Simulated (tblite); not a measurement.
Species: C₅H₆N (doublet state).
Atom-mapped SMILES: `[CH2:1]=[C:2]/[CH:3]=[CH:4]/[N:5]=[CH2:6]` (hydrogens: H7, H8 on C1; H9 on C3; H10 on C4; H11, H12 on C6)

Geometry (GFN2-xTB, Å), atoms numbered from 1 in this order:
```xyz
12
C5H6N angstrom
C      2.8612    0.3727   -0.0457
C      1.5808    0.3482    0.1128
C      0.2677    0.3139    0.2572
C     -0.5131   -0.8667    0.1560
N     -1.8066   -0.9436    0.3860
C     -2.7127   -0.0493    0.2565
H      3.3192    0.5420   -1.0098
H      3.5450    0.2338    0.7795
H     -0.2595    1.2330    0.4881
H     -0.0129   -1.8096   -0.0181
H     -2.5851    0.8754   -0.3037
H     -3.6828   -0.2504    0.6799
```

Structure optimised with GFN2-xTB, isolated species. This method treats the open shell by occupation alone, without spin polarisation.

Take the most abundant isotopes and a rigid rotor. The values belong to one conformer with, in the numbering `[CH2:1]=[C:2]/[CH:3]=[CH:4]/[N:5]=[CH2:6]`, C3–C4–N5–C6 29°.

Give the principal moments of inertia and the rotational constants in GHz.

Ia = 23.89, Ib = 322.75, Ic = 341.36 u·Å²; 505379 MHz·u·Å²/I gives 21151, 1566 and 1480 MHz, that is A = 21.151, B = 1.5658, C = 1.4805 GHz.

What kind of rotor is it?

A near-prolate asymmetric top. Ray's parameter κ = (2B − A − C)/(A − C) = -0.991; −1 is the prolate and +1 the oblate limit.

Is it planar, by Δ = Ic − Ia − Ib?

Not planar: Δ = Ic − Ia − Ib = -5.29 u·Å². For a rigid frame Δ = −2 Σ m c², so Σ m c² = 2.65 u·Å² lies off the ab plane: 2.25 from hydrogen and 0.40 from heavier atoms. The atom farthest from that plane is 0.98 Å away.

List the rotational levels J(Ka,Kc) to J = 2 (cm⁻¹).

Above 0(0,0):
J = 1: 1(0,1) 0.1016, 1(1,1) 0.7549, 1(1,0) 0.7577
J = 2: 2(0,2) 0.3048, 2(1,2) 0.9553, 2(1,1) 0.9638, 2(2,1) 2.9237, 2(2,0) 2.9237
The levels of one J sum to (2J + 1)J(J + 1)(A + B + C)/3.

Estimate the classical rotational partition function at 25 K, 50 K and 500 K.

Point group C1, symmetry number σ = 1; q = (√π/σ)·√((kT/h)³/(ABC)), k/h = 20836.6 MHz/K: 3010 at 25 K, 8510 at 50 K, 269000 at 500 K.

For this open shell read J as N, the rotation without spin; fine and hyperfine splittings come on top. Its GFN2-xTB frequencies are all real (lowest 97 cm⁻¹). These are rigid-rotor constants of the computed structure; measured ground-state constants (B0) also hold zero-point vibration.

Time: 0.34 s of wall time. Hardware: one thread of an Arm Neoverse V2, on a shared host. That covers the optimisation of the geometry.
